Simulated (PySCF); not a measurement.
Mapped SMILES: `[CH2:1]=[CH:2][O:3][CH2:4][CH3:5]`. Hydrogens are named by the atom that carries them. Ha(C1) is cis to O3; Hb(C1) is trans to O3.

All values are calculated (PySCF 2.14): shieldings: GIAO PBE0/pcSseg-1, GFN2-xTB structure. No solvent, one computed conformer, no relativistic terms, averaged over atoms made equivalent by symmetry, fast rotation or ring inversion.

Shifts are taken against calculated references (same method and geometry level): 13C and 1H vs TMS; 17O vs H2O.

```
 atoms  nucleus  count  Hirshfeld charge  δ (ppm)
Ha(C1)       1H      1              0.04        ?
 H(C5)       1H      3              0.05     1.40
 H(C4)       1H      2              0.04        ?
    O3      17O      1             -0.11    145.9
Hb(C1)       1H      1              0.04        ?
    C5      13C      1             -0.12     17.1
    C1      13C      1             -0.16     86.7
 H(C2)       1H      1              0.05     6.77
    C4      13C      1              0.01     64.5
    C2      13C      1              0.03    160.2
```

Q: Estimate the values marked ?.

A: 
- Hb(C1): 4.12 ppm, hydrogen on a β carbon of an enol-ether or enamine type C=C; lone-pair donation from O or N shields it, upfield of ordinary alkene protons
- Ha(C1): 4.02 ppm, hydrogen on a β carbon of an enol-ether or enamine type C=C; lone-pair donation from O or N shields it, upfield of ordinary alkene protons
- H(C4): 3.71 ppm, hydrogen on an sp3 CH2 bonded to O; its carbon carries O, which withdraws density

Shifts are as computed. Against solution values, carbons near 30 ppm lie about +3 ppm off and those near 130 ppm about +5 ppm. Of 1211 compounds with measured shifts, 218 miss one by over three times the rms of a fit or turn the order of signals round; such compounds aren't used in these exercises. Experimental scales use liquid or dissolved standards, which lie at an offset from isolated H2O (liquid H2O: subtract about 36 ppm).

Cost: the PBE0/pcSseg-1 NMR shielding run behind this (13 atoms in its input) needed 5.4 s of wall time on one thread (processor not recorded).
